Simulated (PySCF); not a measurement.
## What builds the first ionisation energy along the halogens

Calculated with PySCF 2.14 from differences of total energies of unrestricted determinants, without spin-orbit coupling. Each column adds one step, in eV (sums use unrounded values): valence MP2, valence CCSD, valence triples, then the next inner shell at CCSD(T) (F 1s, Cl 2s 2p, I 4s 4p 4d, At 5s 5p 5d). References (NIST) marked * lie between the lowest fine-structure levels; the others compare directly ((s) semi-empirical, (t) theoretical).

```csv
element,UHF,+ MP2,+ CCSD,+ (T),+ inner shell,sum,reference
"F [He] 2s2 2p5 → [He] 2s2 2p4 (ANO-RCC-VTZP, spin-free X2C)",15.659,1.582,-0.094,0.044,0.007,17.198,17.427
"Cl [Ne] 3s2 3p5 → [Ne] 3s2 3p4 (ANO-RCC-VTZP, spin-free X2C)",11.748,0.965,-0.033,0.044,0.000,12.724,12.974
"I [Kr] 4d10 5s2 5p5 → [Kr] 4d10 5s2 5p4 (ANO-RCC-VTZP, spin-free X2C)",9.556,0.733,0.025,0.030,0.078,10.423,10.519
"At [Xe] 4f14 5d10 6s2 6p5 → [Xe] 4f14 5d10 6s2 6p4 (ANO-RCC-VTZP, spin-free X2C)",9.001,0.751,0.050,0.034,0.107,9.943,9.318 *
```

What remains against the references is mostly basis incompleteness and, for starred values, spin-orbit coupling.

These are valence bases, so the inner-shell step is incomplete.
